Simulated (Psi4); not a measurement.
**HF/cc-pVDZ run of C2H5NO (SMILES CNC=O)**

What is the energy change on altering one bond length of C2H5NO at HF/cc-pVDZ? 

The results are computed with Psi4 1.11.

2 further runs of the same task are left out: 2 set aside as unsound or not needed.

### Step 1. The structure to begin with

C2H5NO has 9 atoms, charge 0, and is taken as a singlet. SMILES: `CNC=O`. The coordinates come from a PBE0-D4/def2-TZVP relaxation. This is one conformer, not always the lowest.

Bond lengths: C1–N2 1.441 Å, N2–C3 1.351 Å, C3–O4 1.209 Å, C1–H5 1.093 Å, C1–H6 1.093 Å, C1–H7 1.089 Å, N2–H8 1.005 Å, C3–H9 1.106 Å. Some angles: C1–N2–C3 122.9°, N2–C3–O4 125.5°, C1–N2–H8 119.4°, C3–N2–H8 117.6°, N2–C1–H5 111.3°, N2–C1–H6 111.3°, N2–C1–H7 107.5°, N2–C3–H9 112.0°, O4–C3–H9 122.5°, H5–C1–H6 108.9°.

### Step 2. Energy and forces at HF/cc-pVDZ

job.json

```json
{
  "schema_name": "qcschema_input",
  "schema_version": 1,
  "molecule": {
    "schema_name": "qcschema_molecule",
    "schema_version": 2,
    "symbols": ["C", "N", "C", "O", "H", "H", "H", "H", "H"],
    "geometry": [-0.60471236, 1.1260878, -1.66749433, -0.64005024, -0.76439422, 0.29158474, 1.24211698, -1.03349122, 1.99403901, 3.13864612, 0.23772755, 2.08569072, -0.68370291, 0.26342782, -3.54210265, -2.18357854, 2.44303793, -1.46982898, 1.15859109, 2.17110634, -1.48891521, -2.12254038, -1.94433921, 0.42292071, 0.86265998, -2.58646815, 3.34160271],
    "molecular_charge": 0,
    "molecular_multiplicity": 1,
    "fix_symmetry": "c1"
  },
  "driver": "gradient",
  "model": {
    "method": "scf",
    "basis": "cc-pVDZ"
  },
  "keywords": {
    "puream": true,
    "e_convergence": 1e-09,
    "d_convergence": 1e-08,
    "scf_type": "pk"
  }
}
```

Run with:

```console
$ psi4 --qcschema job.json -n 1 --memory 1600MB
```

stdout:

```text
[...]
  Running in c1 symmetry.
[...]
  Nuclear repulsion =  122.004319122937147
[...]
  Multiplicity = 1
[...]
  Nalpha       = 16
  Nbeta        = 16
[...]
    Number of basis functions: 81
[...]
   @RHF iter   1:  -207.85970827208740   -6.03645e-01   6.03516e-03 DIIS/ADIIS
[...]
   @RHF iter  13:  -207.97979919086845   -1.79057e-12   2.27300e-09 DIIS
[...]
    Orbital Energies [Eh]
    ---------------------
    Doubly Occupied:
       1A    -20.518419     2A    -15.590053     3A    -11.350455
       4A    -11.267581     5A     -1.380933     6A     -1.235209
       7A     -0.965195     8A     -0.803235     9A     -0.739753
      10A     -0.639431    11A     -0.623152    12A     -0.589310
      13A     -0.546758    14A     -0.531918    15A     -0.421795
      16A     -0.388555
[...]
  @RHF Final Energy:  -207.97979919086845
   => Energetics <=
    Nuclear Repulsion Energy =            122.0043191229371473
    One-Electron Energy =                -524.7847355996289025
    Two-Electron Energy =                 194.8006172858233072
    Total Energy =                       -207.9797991908684480
[...]
 Multipole Moments:
 ------------------------------------------------------------------------------------
     Multipole            Electronic (a.u.)      Nuclear  (a.u.)        Total (a.u.)
 ------------------------------------------------------------------------------------
 L = 1.  Multiply by 2.5417464519 to convert [e a0] to [Debye]
 Dipole X            :          1.9778721           -3.3928353           -1.4149632
 Dipole Y            :         -0.9883328            0.4024922           -0.5858406
 Dipole Z            :          2.5266414           -2.9752147           -0.4485733
 Magnitude           :                                                    1.5957907
[...]
  -Total Gradient:
     Atom            X                  Y                   Z
    ------   -----------------  -----------------  -----------------
       1       -0.002095702893    -0.004258846529     0.002819852913
       2        0.002497701210     0.007485359182    -0.005941112649
       3       -0.017570612976    -0.012155593287    -0.000465838277
       4        0.023242782538     0.016498183325     0.000162012616
       5        0.000248266619    -0.000227321496    -0.000743902137
       6       -0.000417210452     0.000739609055     0.000173066460
       7        0.002327314472     0.000734369944     0.000934864439
       8       -0.006047344531    -0.004914390400     0.000606008669
       9       -0.002185193988    -0.003901369794     0.002455047967
[...]
```

Run time: 5.1 s. Hardware: 1 thread of AMD EPYC 9R45 (Zen 5), shared host; peak memory 0.28 GiB.

### Step 3. The distorted shape, same level

job.in

```
memory 1600 MB

molecule {
  0 1
  C     -1.116768     0.709815    -1.603091
  N     -1.135468    -0.290585    -0.566391
  C      0.657300    -0.546900     1.055200
  O      1.660900     0.125800     1.103700
  H     -1.158568     0.253315    -2.595091
  H     -1.952268     1.406715    -1.498491
  H     -0.183668     1.262815    -1.508591
  H     -1.919968    -0.914985    -0.496891
  H      0.456500    -1.368700     1.768300
  symmetry c1
  no_reorient
  no_com
}

set globals {
  reference rhf
  puream true
  e_convergence 1e-09
  d_convergence 1e-08
  scf_type pk
}

result, w = gradient("hf/cc-pVDZ", return_wfn=True)
oeprop(w, "MAYER_INDICES", "WIBERG_LOWDIN_INDICES", "DIPOLE")
```

Run with:

```console
$ psi4 job.in job.out -n 1
```

job.out:

```text
[...]
  Running in c1 symmetry.
[...]
  Nuclear repulsion =  102.447569516575271
[...]
  Multiplicity = 1
[...]
  Nalpha       = 16
  Nbeta        = 16
[...]
    Number of basis functions: 81
[...]
   @RHF iter   1:  -207.53438087382744   -1.25216e+00   7.57125e-03 ADIIS/DIIS
[...]
   @RHF iter  17:  -207.75493239837019   -4.77485e-12   2.67001e-09 DIIS
[...]
    Orbital Energies [Eh]
    ---------------------
    Doubly Occupied:
       1A    -20.658083     2A    -15.528090     3A    -11.455129
       4A    -11.234587     5A     -1.465781     6A     -1.098835
       7A     -0.874770     8A     -0.847549     9A     -0.712929
      10A     -0.620806    11A     -0.593945    12A     -0.588126
      13A     -0.561098    14A     -0.527675    15A     -0.351358
      16A     -0.322885
[...]
  @RHF Final Energy:  -207.75493239837019
   => Energetics <=
    Nuclear Repulsion Energy =            102.4475695165752711
    One-Electron Energy =                -485.5217134039523899
    Two-Electron Energy =                 175.3192114890069035
    Total Energy =                       -207.7549323983701868
[...]
  -Total Gradient:
     Atom            X                  Y                   Z
    ------   -----------------  -----------------  -----------------
       1       -0.007664451590     0.009930501351    -0.017287892769
       2       -0.050130534932     0.005766276584    -0.042608401550
       3       -0.074555153580    -0.075860475889     0.023299266391
       4        0.123483008994     0.067573854533     0.022027924882
       5       -0.001967473242    -0.000858689590     0.004903207542
       6        0.000957262388    -0.005218765657     0.001047321869
       7       -0.000238386944    -0.004325537889     0.004518516595
       8       -0.007046285872     0.003844713695    -0.009793288276
       9        0.017162014779    -0.000851877140     0.013893345315
[...]
 Multipole Moments:
 ------------------------------------------------------------------------------------
     Multipole            Electronic (a.u.)      Nuclear  (a.u.)        Total (a.u.)
 ------------------------------------------------------------------------------------
 L = 1.  Multiply by 2.5417464519 to convert [e a0] to [Debye]
 Dipole X            :          4.0061029           -4.1117719           -0.1056690
 Dipole Y            :         -1.8512845            1.1129637           -0.7383208
 Dipole Z            :          5.9000137           -5.2028828            0.6971310
 Magnitude           :                                                    1.0209188
[...]
```

Run time: 4.8 s. Hardware: 1 thread of AMD EPYC 9R45 (Zen 5), shared host; peak memory 0.28 GiB.

### Step 4. What came out

Level: HF/cc-pVDZ.

| quantity | value |
| --- | --- |
| first shape: total energy | -207.97980 Eh |
| first shape: dipole moment | 4.06 D |
| first shape: HOMO energy | -10.57 eV |
| first shape: LUMO energy | 4.69 eV |
| first shape: HOMO–LUMO gap | 15.26 eV |
| first shape: largest force on an atom | 1.466 eV/Å |
| distorted shape: total energy | -207.75493 Eh |
| distorted shape: dipole moment | 2.59 D |
| distorted shape: HOMO energy | -8.79 eV |
| distorted shape: LUMO energy | 0.88 eV |
| distorted shape: HOMO–LUMO gap | 9.66 eV |
| distorted shape: largest force on an atom | 7.326 eV/Å |
| energy change with the N2–C3 bond stretched from 1.351 to 2.431 Å | 6.119 eV |

What this shows: One bond (distorted shape) is far stretched, which a spin-restricted single reference describes badly; a broken-symmetry solution may lie lower. With the N2–C3 bond stretched from 1.351 to 2.431 Å the energy rises by 6.12 eV (590 kJ/mol). The first shape isn't relaxed at this level, so the change isn't measured from a minimum. A restricted reference can't describe the breaking bond well at this length. The largest force (first shape) is 1.47 eV/Å: the shape isn't a stationary point for this species at this level.
